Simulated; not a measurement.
Double-hcp Nd was calculated with PBE (PAW).

Numerical settings: plane-wave cutoff 500 eV, 24×24×6 k mesh (along the axes of the cell as run), Fermi–Dirac smearing 0.1 eV, spin-polarised with parallel moments, scalar-relativistic PAW data made under PBE.

Cell (relaxed at this level):

Space group P6₃/mmc (No. 194); a = b = 3.6980 Å, c = 11.8712 Å, α = β = 90.00°, γ = 120.00°

```json
[
 {"atom": "Nd", "site": "2a", "symmetry": "-3m.", "x": "0.0000", "y": "0.0000", "z": "0.0000"},
 {"atom": "Nd", "site": "2c", "symmetry": "-6m2", "x": "0.3333", "y": "0.6667", "z": "0.2500"}
]
```

Q: Predict the magnetic moment per atom (the cell's total over its atoms).

A: 
magnetic moment per atom (the cell's total over its atoms): 4.14 μB

The run finds no gap.

Note: the magnetic order was assumed, not searched for or taken from measurement; the 4f shell is treated without U or exact exchange, so its levels and filling can be wrong.

Moments are spin moments.

Spin–orbit coupling is not included.

Static lattice: no zero-point or thermal effects.

The result took very roughly 50 core-minutes.
